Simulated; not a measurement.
Two structures, one formula

The two ends of one reaction step of C3H8O, singlet (PBE0-D4/def2-TZVP).

A:

O1  (-1.748, -0.538, -0.417)
C2  (-0.677, 0.235, -0.923)
H3  (-0.586, 0.107, -2.011)
H4  (-0.958, 1.276, -0.741)
C5  (0.649, -0.068, -0.252)
C6  (0.640, 0.204, 1.242)
H7  (1.426, 0.529, -0.743)
H8  (0.912, -1.118, -0.441)
H9  (-1.560, -1.463, -0.596)
H10  (0.454, 1.263, 1.443)
H11  (1.595, -0.060, 1.702)
H12  (-0.147, -0.367, 1.737)
(Å)

B:

```
12
angstrom
O -1.0221 -2.1730 -0.2825
C -0.4756 1.1184 -0.8223
H -0.5195 1.3019 -1.8898
H -1.3631 1.3556 -0.2430
C 0.6213 0.6422 -0.2431
C 0.7719 0.3636 1.2116
H 1.4873 0.4253 -0.8662
H -0.8029 -1.2644 -0.5235
H -1.1598 -2.6253 -1.1171
H 1.6101 0.9290 1.6299
H 0.9848 -0.6961 1.3813
H -0.1324 0.6227 1.7648
```

Basis: def2-TZVPP; cores frozen in the correlated methods. B3LYP uses VWN-RPA correlation.

(1) Which structure is lower at CCSD(T), and by how much? (An estimate is asked for; the value comes from the calculation.)

No T1 diagnostic of these runs exceeds 0.010.

Answers

(1) Computed: A, by 8.73 kcal/mol (electronic energy, against the other). By their contacts, A is C₃H₈O (CCCO) and B is a complex of C₃H₆ (C=CC) + H₂O.

All methods give the same order:

```json
{"method": "SPW92", "E(B) − E(A) (kcal/mol)": "15.84"}
{"method": "PBE-D4", "E(B) − E(A) (kcal/mol)": "9.56"}
{"method": "BLYP-D4", "E(B) − E(A) (kcal/mol)": "5.31"}
{"method": "r2SCAN-D4", "E(B) − E(A) (kcal/mol)": "10.30"}
{"method": "B97M-V", "E(B) − E(A) (kcal/mol)": "9.70"}
{"method": "PBE0-D4", "E(B) − E(A) (kcal/mol)": "11.93"}
{"method": "B3LYP-D4", "E(B) − E(A) (kcal/mol)": "7.65"}
{"method": "r2SCAN0-D4", "E(B) − E(A) (kcal/mol)": "11.96"}
{"method": "BHLYP-D4", "E(B) − E(A) (kcal/mol)": "10.17"}
{"method": "CAM-B3LYP-D4", "E(B) − E(A) (kcal/mol)": "10.24"}
{"method": "wB97X-V", "E(B) − E(A) (kcal/mol)": "12.66"}
{"method": "wB97M-V", "E(B) − E(A) (kcal/mol)": "9.95"}
{"method": "B2PLYP", "E(B) − E(A) (kcal/mol)": "7.94"}
{"method": "PBE-QIDH", "E(B) − E(A) (kcal/mol)": "12.62"}
{"method": "RPA on PBE", "E(B) − E(A) (kcal/mol)": "9.63"}
{"method": "HF", "E(B) − E(A) (kcal/mol)": "8.59"}
{"method": "MP2", "E(B) − E(A) (kcal/mol)": "9.01"}
{"method": "CCSD", "E(B) − E(A) (kcal/mol)": "9.30"}
{"method": "CCSD(T)", "E(B) − E(A) (kcal/mol)": "8.73"}
```

For scale, one of the runs: CCSD(T)/def2-TZVPP, 236 basis functions, launched by `dft run in.yaml --threads 4 --pin off --events-out ev --progress --plain --max-ram 9574MiB`. The run took 92 s on 4 CPU threads of an Arm Neoverse V1 (shared host), with 4.6 GiB of host memory at its peak.
